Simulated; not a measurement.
# Property card for ZrH2

ZrH2:
```xyz
3
Lattice="-1.7609 1.7609 2.2149 1.7609 -1.7609 2.2149 1.7609 1.7609 -2.2149" Properties=species:S:1:pos:R:3 pbc="T T T"
Zr     0.0000     0.0000     0.0000
H      0.0000     1.7609     1.1075
H      1.7609     0.0000     1.1075
```

Space group I4/mmm (No. 139); conventional cell a = b = 3.5217 Å, c = 4.4298 Å, α = β = γ = 90.00°.

Method: plane-wave PAW r²SCAN. Structure relaxed to zero pressure with the same functional. Other levels are named where they apply.

### Cell and energy

```
Quantity                                                      Result
-----------------------------------------------------  -------------
Volume per atom                                              9.16 Å³
Density                                                   5.64 g/cm³
Formation energy from the elements (no fitted shifts)  -0.64 eV/atom
```

### Electronic structure

```
Quantity                                                                    Result
------------------------------------  --------------------------------------------
Electronic character                                             metallic (no gap)
Density of states at the Fermi level  0.17 states/eV per atom (mean over ±0.08 eV)
```

Measured values beside these (the calculation is for a static lattice, so differences also hold thermal and zero-point effects unless the basis says static lattice):

```tsv
quantity	measured	r²SCAN	basis and source
ΔH_f (eV/atom)	-0.58	-0.64	room temperature; 298 K; as given in CRC Handbook of Chemistry and Physics, Standard Thermodynamic Properties of Chemical Substances
```

The first step of the workflow began from a Materials Project structure, measured or hypothetical; the Crystallography Open Database files this formula in space group No. 139, but the cells were not matched. Whether it is the stable phase at ambient conditions was not checked. The cell was relaxed with r²SCAN under the symmetry of its start; whether a distortion lowers the energy is not shown. The run is not spin-polarised. The references are the lowest solids computed at this level, not always the standard phases (solids in place of the gases). Scalar-relativistic: spin–orbit coupling is off unless named, which matters more the heavier the elements.

Potentials: the later of the program's two PAW sets.
